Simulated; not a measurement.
One group Y is varied and pulled off as a radical: Y-SnCl3. All species are isolated molecules in the gas phase. Each species was relaxed from one start; no search for lower structures was made at this level. In the def2 sets, heavy atoms carry core potentials. Strings in code marks are SMILES. Quantity: electronic energy of homolysis of the metal–ligand bond (relaxed doublet parts, no counterpoise, zero-point or spin–orbit term). Level 1: PBE-D3(BJ)/def2-TZVP // PBE0-D3(BJ)/def2-SVP. Level 2: frozen-core CCSD(T)/def2-TZVPP // PBE0-D3(BJ)/def2-SVP.

| case | level 1 (kcal/mol) | level 2 (kcal/mol) |
|---|---|---|
| allyl: `C=C[CH2][Sn]([Cl])([Cl])[Cl]` (C–C–C–Sn torsion 99°) | 48.9 | 57.5 |
| trifluoromethyl: `F[C](F)(F)[Sn]([Cl])([Cl])[Cl]` | 52.3 | 58.5 |
| isopropyl: `C[CH](C)[Sn]([Cl])([Cl])[Cl]` | 59.7 | 68.6 |
| ethyl: `C[CH2][Sn]([Cl])([Cl])[Cl]` | 62.7 | 70.3 |
| methyl: `[CH3][Sn]([Cl])([Cl])[Cl]` | 66.6 | 72.8 |
| vinyl: `C=[CH][Sn]([Cl])([Cl])[Cl]` | 70.6 | withheld |

Q: Fit level 2 = a + b·x to the 5 complete rows by least squares, with x = level 1 in kcal/mol. Give a, b and the rms residual, and predict the withheld value.

A: Means of the 5 rows: x̄ = 58.04, ȳ = 65.54 kcal/mol. Σ(x − x̄)² = 214.23 and Σ(x − x̄)(y − ȳ) = 203.3, so b = 0.949 and a = ȳ − b·x̄ = 10.46 kcal/mol. The rms residual is 1.10 kcal/mol. At x = 70.6 the line gives 77.5 kcal/mol, outside the range of the fitted rows. The run for vinyl: `C=[CH][Sn]([Cl])([Cl])[Cl]` gave 78.9 kcal/mol, so the line is off by 1.4 kcal/mol, within twice the rms residual.

Codes: unnamed code.
